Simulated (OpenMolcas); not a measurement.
# C5H8 (cis-1,3-Pentadiene): RI-MP2/ANO-XS-VDZP (DKH2, Cholesky decomposition)

Aim: a single-point energy of C5H8 (cis-1,3-Pentadiene). 

The results are computed with OpenMolcas 26.06.

1 further run of the same task is left out (set aside as unsound or not needed).

## 1. Starting point

C5H8: 13 atoms, total charge 0, spin state singlet. As SMILES, `C=C/C=C\C`. Geometry: relaxed at GFN2-xTB. This is one conformer, not always the lowest.

Bond lengths: C1–C2 1.329 Å, C2–C3 1.446 Å, C3–C4 1.334 Å, C4–C5 1.497 Å, C1–H6 1.078 Å, C1–H7 1.077 Å, C2–H8 1.081 Å, C3–H9 1.083 Å, C4–H10 1.082 Å, C5–H11 1.087 Å, C5–H12 1.090 Å, C5–H13 1.090 Å. Some angles: C1–C2–C3 123.3°, C2–C3–C4 125.3°, C3–C4–C5 125.4°, C1–C2–H8 119.8°, C3–C2–H8 116.9°, C2–C1–H6 121.5°, C2–C1–H7 122.1°, C2–C3–H9 115.5°, C4–C3–H9 119.2°, C3–C4–H10 118.7°.

## 2. The energy at RI-MP2/ANO-XS-VDZP (DKH2, Cholesky decomposition)

struct.xyz reads:

```xyz
13

C     -0.052630     1.206930    -2.120810
C      0.193450     0.555150    -0.988710
C     -0.846290     0.078050    -0.104550
C     -0.643410    -0.576060     1.040590
C      0.694560    -0.930860     1.610250
H     -1.059680     1.417030    -2.443220
H      0.737330     1.555830    -2.763670
H      1.214730     0.360270    -0.691550
H     -1.860250     0.281250    -0.424610
H     -1.501670    -0.885630     1.621460
H      0.582560    -1.475440     2.544040
H      1.282130    -0.033670     1.805000
H      1.259170    -1.552860     0.915790
```

job.input reads:

```
&GATEWAY
 Coord = struct.xyz
 Basis = ANO-XS-VDZP
 Group = NoSym

&SEWARD
 Low
 Relativistic = R02E00

&SCF
 PrOrbitals = 1 1

&MBPT2
 Frozen = 5
```

Started as:

```bash
$ export MOLCAS_MEM=1860
$ pymolcas job.input > job.log
```

The log of the run:

```text
--- Start Module: gateway ---
[...]
--- Stop Module: gateway /rc=_RC_ALL_IS_WELL_ ---
[...]
      Basis functions          110
[...]
--- Start Module: scf ---
[...]
       Convergence after  14 Iterations
[...]
::    Total SCF energy                               -194.0359936594
[...]
      Total spin, S                                     0.0000000000
[...]
      Total electronic charge=   38.000000
      Total            charge=   -0.000000
[...]
      Dipole Moment (debye):
      Origin of the operator (angstrom)=   -0.1057    0.0538   -0.0910
                   X=  2.0087E-01               Y= -1.7859E-01               Z=  3.0999E-01           Total=  4.1029E-01
      Quadrupole Moment (debye*angstrom):
[...]
--- Stop Module: scf /rc=_RC_ALL_IS_WELL_ ---
[...]
--- Start Module: mbpt2 ---
[...]
WARNING!
Default frozen orbitals as non valence orbitals is overwritten by user input.
Default values:   5
[...]
       Reference weight ( Cref**2 )         =        0.80379
::    Total MBPT2 energy                             -194.7114370106
[...]
--- Stop Module: mbpt2 /rc=_RC_ALL_IS_WELL_ ---
[...]
```

Run time: 8.1 s. Hardware: 1 thread of Intel Xeon Platinum 8488C (Sapphire Rapids), shared host; peak memory 0.08 GiB.

## 3. Outcome

At RI-MP2/ANO-XS-VDZP (DKH2, Cholesky decomposition), 5 core orbitals frozen:

```
                                   quantity          value
                               total energy  -194.71144 Eh
         dipole moment (mean-field density)         0.41 D
        HOMO energy (Hartree–Fock orbitals)       -8.42 eV
        LUMO energy (Hartree–Fock orbitals)        3.28 eV
      HOMO–LUMO gap (Hartree–Fock orbitals)       11.70 eV
correlation energy (5 core orbitals frozen)     -675.4 mEh
```
